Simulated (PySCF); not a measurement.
Positional isomers: propene methyl. Isolated molecules, 0 K electronic values unless said otherwise. One relaxed conformer stands for each flexible species; it need not be the lowest. Strings in code marks are SMILES.

These are PySCF 2.14.0 with B3LYP-D3(BJ)/def2-TZVP // PBE0-D3(BJ)/def2-TZVP values and carry that method's errors. B3LYP has the VWN-RPA correlation part, as in Gaussian. Delta-SCF ions had no search for a lower state. Excitations are Tamm–Dancoff values on a coarser integration grid. The basis has no diffuse functions, so Rydberg states are missing or too high.

```json
[
 {"species": "`CC(C)=C`", "S1 oscillator strength": "0.002", "HOMO (eV)": "-6.83", "S1 excitation (TDA) (eV)": "6.82", "brightest of the four lowest singlets (TDA) (eV)": "7.61", "vertical ionisation energy (Delta-SCF) (eV)": "9.26"},
 {"species": "`C(CC)=C` (C–C–C–C torsion 120°)", "S1 oscillator strength": "0.098", "HOMO (eV)": "-7.15", "S1 excitation (TDA) (eV)": "7.37", "brightest of the four lowest singlets (TDA) (eV)": "7.79", "vertical ionisation energy (Delta-SCF) (eV)": "9.64"},
 {"species": "`C/C=C/C`", "S1 oscillator strength": "0.001", "HOMO (eV)": "-6.69", "S1 excitation (TDA) (eV)": "7.08", "brightest of the four lowest singlets (TDA) (eV)": "7.68", "vertical ionisation energy (Delta-SCF) (eV)": "9.10"}
]
```
